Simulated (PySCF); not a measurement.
## C–F bond dissociation enthalpy (kJ/mol), weakest such bond computed

These are calculated values, M06-2X/def2-TZVP in PySCF (grid level 3) at geometries from PBE0-D3(BJ)/def2-SVP. Enthalpies at 298.15 K use unscaled PBE0-D3(BJ)/def2-SVP harmonic frequencies.

| molecule | value | site or products |
| --- | --- | --- |
| 1,1-dichloro-2-fluoroethane, `FCC(Cl)Cl` (C2H3Cl2F) | 465 | F• + `[CH2]C(Cl)Cl` |
| 1,1,2-trifluoroethane, `FCC(F)F` (C2H3F3) | 468 | F• + `[CH2]C(F)F` |
| trifluoroacetaldehyde, `O=CC(F)(F)F` (C2HF3O) | 471 | `O=C[C](F)F` + F• |
| `CC(C)F` (C3H7F) | 482 | `C[CH]C` + F• |
| methylene fluoride, `FCF` (CH2F2) | 502 | F• + `[CH2]F` |
| `FC=C1CC1` (C4H5F) | 505 | F• + `[CH]=C1CC1` |
| chlorotrifluoromethane, `FC(F)(F)Cl` (CClF3) | 515 | F• + `F[C](F)Cl` |
| 3-fluoropropenenitrile, `N#C/C=C/F` (C3H2FN) | 525 | `[CH]=CC#N` + F• |
| vinylidene fluoride, `C=C(F)F` (C2H2F2) | 543 | `C=[C]F` + F• |

Gas phase, one low conformer a species, no spin-orbit coupling; the best conformer of a species may have been missed, which can turn small differences round.

Time and hardware: 9 timed runs behind this (inputs of 5 to 11 atoms) needed 57 s to 18 min of wall time each (median 7 min), on one thread of various Arm Neoverse and Intel Xeon processors. The hosts were shared, so the times are rough.
